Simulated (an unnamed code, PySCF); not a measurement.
## How the cohesive energy of rock-salt MgSe moves with the method

No measured value is used here.

Q: Put these levels in order of the cohesive energy that they give for rock-salt MgSe, smallest first: LC-ωPBE (unnamed code), MP2 (PySCF), PBE (PySCF).

A: PBE (3.22 eV/atom), LC-ωPBE (3.46 eV/atom), MP2 (3.94 eV/atom)

Unless a cell is named, each level is at its own relaxed cell (PBE 21.04, LC-ωPBE 19.95, MP2 19.97 Å³/atom).

Free atoms are spin-polarised, in the lowest state found; at levels without +SOC their spin–orbit coupling is left out.  A ± on a computed value is a rough bar: the spread of its extrapolation, a floor set from checks against published values, or a statistical error. Each level is taken at its own relaxed cell. The unnamed code's density-functional and Hartree–Fock values are scalar-relativistic unless marked +SOC, with PAW data made under PBE.
